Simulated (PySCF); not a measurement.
A species of formula C5H8S has this rotational fingerprint, computed with PBE0-D3(BJ)/def2-SVP geometry optimisation, gas phase in PySCF:

```
Rotational constants : A = 11392, B = 1234, C = 1121 MHz
Dipole components    : |μa| = 1.47 D, |μb| = 1.06 D, |μc| = 0.00 D
Inertial defect      : -3.28 u·Å²
κ                    : -0.98
```

Task: Which structure is it? (One computed conformer of each.)
A. `[CH:1]1=[CH:2][S:3][CH2:4][CH2:5][CH2:6]1` with C1–C2–S3–C4 10°, C2–S3–C4–C5 -42°, S3–C4–C5–C6 65°, C4–C5–C6–C1 -50°
B. `[CH3:1][S:2][C@:3]12[CH2:4][C@H:5]1[CH2:6]2` with C1–S2–C3–C4 -100°
C. `[CH2:1]=[CH:2][C@@H:3]1[CH2:4][C@H:5]1[SH:6]` with C1–C2–C3–C4 -147°, C4–C5–S6–H 144°
D. `[CH2:1]=[CH:2]/[CH:3]=[CH:4]\[S:5][CH3:6]` with C1–C2–C3–C4 180°, C3–C4–S5–C6 180°
E. `[S:1]=[C:2]1[CH2:3][CH2:4][CH2:5][CH2:6]1` with S1–C2–C3–C4 167°, C2–C3–C4–C5 32°, C3–C4–C5–C6 -39°, C4–C5–C6–C2 32°

Result: D. It is C=C/C=C\SC, a near-prolate asymmetric top, point group Cs. The candidates at the same level (rigid rotor, commonest isotopes):

```
            SMILES  A (MHz)  B (MHz)  C (MHz)  μa (D)  μb (D)  μc (D)  Δ (u·Å²)  point group                        rotor
C=C[C@@H]1C[C@H]1S     7159     1431     1285    1.00    0.09    0.42    -30.52           C1  near-prolate asymmetric top
        C=C/C=C\SC    11392     1234     1121    1.47    1.06    0.00     -3.28           Cs  near-prolate asymmetric top
         C1=CSCCC1     4455     3109     1961    1.48    0.67    0.28    -18.28           C1               asymmetric top
 CS[C@]12C[C@H]1C2     6120     1963     1920    0.00    0.05    0.80    -76.74           Cs  near-prolate asymmetric top
         S=C1CCCC1     6764     1973     1612    2.94    0.00    0.00    -17.45           C2               asymmetric top
```

`CS[C@]12C[C@H]1C2` has C 71 % too high; `C=C[C@@H]1C[C@H]1S` has A 37 % too low; `S=C1CCCC1` has B 60 % too high; `C1=CSCCC1` has B 152 % too high. In the right answer the mirror of this Cs structure is the ab plane, so μc vanishes by symmetry. No structure here is proved a minimum.

Run times: 5 timed runs behind this (PBE0-D3(BJ)/def2-SVP geometry optimisation; inputs of 14 atoms) took 16 to 57 s of wall time each (median 46 s), on one thread of Arm Neoverse N1 or Intel Xeon Platinum 8581C (where recorded). Some hosts were shared with other jobs, which can slow a run.
